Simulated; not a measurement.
Program: an electronic-structure code.

The input (input.yaml):

```yaml
crystal:
  periodic: [false, false, false]
  atoms:
    - { symbol: "N", position_ang: [-1.171035, 1.06335, -1.007155] }
    - { symbol: C, position_ang: [-0.356357, 0.329817, -0.318929] }
    - { symbol: "N", position_ang: [-0.185955, -1.091056, 0.293712] }
    - { symbol: C, position_ang: [0.995314, -0.581174, 0.709716] }
    - { symbol: O, position_ang: [0.974625, 0.766683, 0.200706] }
    - { symbol: H, position_ang: [-2.027045, 0.448298, -1.217817] }
    - { symbol: H, position_ang: [1.831654, -1.003918, 1.294067] }
magnetization:
  spin_polarized: true
basis:
  gaussian: { orbitals: STO-3G }
hamiltonian:
  xc: b3lyp
  dispersion: d4
md:
  timestep: 0.5
  n_steps: 25
  ensemble: nvt
  temperature: 300.0
  initial_velocities: maxwell_boltzmann
  seed: 646634
  nose_hoover: { tau: 50.0, chain_length: 3 }
```

Run as:

```bash
$ dft run input.yaml --threads 1 --pin off --max-ram 2048MiB --backend cpu --events-out ev --progress --plain --runs-dir out
```

Task: Does this input run?

Result: The program refused the input.

```
Error: YAML parse error: error: line 21 column 13: unknown variant `nvt`, expected one of nve, nve_milne, nvt_langevin, nvt_nose_hoover, npt_langevin
  --> <input>:21:13
   |
19 |   timestep: 0.5
20 |   n_steps: 25
21 |   ensemble: nvt
   |             ^ unknown variant `nvt`, expected one of nve, nve_milne, nvt_langevin, nvt_nose_hoover, npt_langevin
22 |   temperature: 300.0
23 |   initial_velocities: maxwell_boltzmann
```

Timing: the B3LYP-D4/STO-3G dynamics run behind this (7 atoms in its input) lasted 0.03 s of wall time on one thread of Intel Xeon Platinum 8259CL (Skylake/Cascade Lake). The host was shared, and the program was a development build.
